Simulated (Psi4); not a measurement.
# MP4/6-31+G(d) (Cartesian functions) run of SiH2S (SMILES [SiH]S)

Aim: the energy change on altering one bond length of SiH2S at MP4/6-31+G* (Cartesian functions), from 2 runs. 

The calculation is run with Psi4 1.11.

### 1 Starting point

SiH2S has 4 atoms, charge 0, and is taken as a singlet. SMILES: `[SiH]S`. Geometry: relaxed at PBE0-D4/def2-TZVP.

Bond lengths: Si1–S2 2.115 Å, Si1–H3 1.525 Å, S2–H4 1.346 Å. Angles: Si1–S2–H4 97.5°, S2–Si1–H3 89.3°.

### 2 A single-point energy at MP4/6-31+G(d) (Cartesian functions)

File job.dat:

```
memory 1600 mb

molecule {
  0 1
  Si
  S 1 r2
  H 1 r3 2 a3
  H 2 r4 1 a4 3 d4

  r2 = 2.115322
  r3 = 1.524995
  a3 = 89.25273
  r4 = 1.345814
  a4 = 97.46595
  d4 = -179.91323
  no_reorient
  no_com
}

set {
  scf_type    pk
  freeze_core true
}

energy('mp4/6-31+G*')
```

On the command line:

```bash
psi4 job.dat job.out -n 1
```

job.out:

```text
[...]
  Running in c1 symmetry.
[...]
  Nuclear repulsion =   73.393073615318983
[...]
  Multiplicity = 1
[...]
  Nalpha       = 16
  Nbeta        = 16
[...]
    Number of basis functions: 50
[...]
   @RHF iter   1:  -687.54265586953500   -4.97114e-01   3.34659e-03 ADIIS/DIIS
[...]
   @RHF iter  11:  -687.57000718133213   -2.61480e-12   5.19456e-09 DIIS
[...]
    Orbital Energies [Eh]
    ---------------------
    Doubly Occupied:
       1A    -91.953719     2A    -68.807895     3A     -8.967484
       4A     -6.650074     5A     -6.648422     6A     -6.647313
       7A     -6.161836     8A     -4.264483     9A     -4.263614
      10A     -4.262069    11A     -0.986498    12A     -0.671648
      13A     -0.532921    14A     -0.463725    15A     -0.402568
      16A     -0.343708
[...]
  @RHF Final Energy:  -687.57000718133213
   => Energetics <=
    Nuclear Repulsion Energy =             73.3930736153189827
    One-Electron Energy =               -1097.8702069299515642
    Two-Electron Energy =                 336.9071261333003804
    Total Energy =                       -687.5700071813321301
[...]
 Multipole Moments:
 ------------------------------------------------------------------------------------
     Multipole            Electronic (a.u.)      Nuclear  (a.u.)        Total (a.u.)
 ------------------------------------------------------------------------------------
 L = 1.  Multiply by 2.5417464519 to convert [e a0] to [Debye]
 Dipole X            :         -0.0015218            0.0018313            0.0003095
 Dipole Y            :         -0.4585341            0.1725952           -0.2859389
 Dipole Z            :         -0.2725451            0.0501993           -0.2223458
 Magnitude           :                                                    0.3622138
[...]
      * MP2 total energy:                   -687.762060974529
[...]
      * MP3 total energy:                   -687.789547059777
[...]
```

Run time: 3.9 s. Hardware: 1 thread of Intel Xeon Platinum 8259CL at 2.50GHz (Skylake/Cascade Lake), shared host; peak memory 0.23 GiB.

### 3 The distorted shape, same level

File job.dat:

```
memory 1600 MB

molecule m {
  0 1
  Si
  S 1 2.115322
  H 1 1.524995 2 89.25273
  H 2 3.3645 1 97.46594 3 -179.91324
  no_reorient
  no_com
}

set scf_type pk
set freeze_core true

result, w = energy('mp4/6-31+G*', return_wfn=True)
```

On the command line:

```bash
psi4 job.dat job.out -n 1
```

job.out:

```text
[...]
  Running in c1 symmetry.
[...]
  Nuclear repulsion =   68.538656412692873
[...]
  Multiplicity = 1
[...]
  Nalpha       = 16
  Nbeta        = 16
[...]
    Number of basis functions: 50
[...]
   @RHF iter   1:  -687.14318430503249   -5.28802e-01   5.54422e-03 ADIIS/DIIS
[...]
   @RHF iter  15:  -687.33541600757405   -1.13687e-13   4.67476e-09 DIIS
[...]
    Orbital Energies [Eh]
    ---------------------
    Doubly Occupied:
       1A    -91.996785     2A    -68.829589     3A     -9.002758
       4A     -6.684147     5A     -6.682851     6A     -6.681397
       7A     -6.182742     8A     -4.285515     9A     -4.284295
      10A     -4.283315    11A     -0.950037    12A     -0.654758
      13A     -0.474532    14A     -0.410477    15A     -0.389009
      16A     -0.296105
[...]
  @RHF Final Energy:  -687.33541600757405
   => Energetics <=
    Nuclear Repulsion Energy =             68.5386564126928732
    One-Electron Energy =               -1087.5715222036042178
    Two-Electron Energy =                 331.6974497833373334
    Total Energy =                       -687.3354160075740538
[...]
 Multipole Moments:
 ------------------------------------------------------------------------------------
     Multipole            Electronic (a.u.)      Nuclear  (a.u.)        Total (a.u.)
 ------------------------------------------------------------------------------------
 L = 1.  Multiply by 2.5417464519 to convert [e a0] to [Debye]
 Dipole X            :         -0.0047738            0.0045776           -0.0001962
 Dipole Y            :          1.9233102           -1.6412089            0.2821013
 Dipole Z            :         -1.0638954            0.2878943           -0.7760010
 Magnitude           :                                                    0.8256869
[...]
      * MP2 total energy:                   -687.596801200760
[...]
      * MP3 total energy:                   -687.653088046381
[...]
```

Wall time 3.9 s (1 thread of Intel Xeon Platinum 8259CL at 2.50GHz (Skylake/Cascade Lake), shared host); peak memory 0.23 GiB.

### 4 Outcome

Level: MP4/6-31+G* (Cartesian functions), 10 core orbitals frozen.

| quantity | value |
| --- | --- |
| first shape: total energy | -687.80111 Eh |
| first shape: HOMO energy (Hartree–Fock orbitals) | -9.35 eV |
| first shape: LUMO energy (Hartree–Fock orbitals) | 0.31 eV |
| first shape: HOMO–LUMO gap (Hartree–Fock orbitals) | 9.66 eV |
| first shape: correlation energy (10 core orbitals frozen) | -231.1 mEh |
| distorted shape: total energy | -687.69606 Eh |
| distorted shape: HOMO energy (Hartree–Fock orbitals) | -8.06 eV |
| distorted shape: LUMO energy (Hartree–Fock orbitals) | -2.96 eV |
| distorted shape: HOMO–LUMO gap (Hartree–Fock orbitals) | 5.09 eV |
| distorted shape: correlation energy (10 core orbitals frozen) | -360.6 mEh |
| energy change with the S2–H4 bond stretched from 1.346 to 3.364 Å | 2.858 eV |

In words: One bond (distorted shape) is far stretched, which a spin-restricted single reference describes badly; perturbation theory on it can break down and give far too much correlation. With the S2–H4 bond stretched from 1.346 to 3.364 Å the energy rises by 2.86 eV (66 kcal/mol). The first shape isn't relaxed at this level, so the change isn't measured from a minimum. A restricted reference can't describe the breaking bond well at this length.
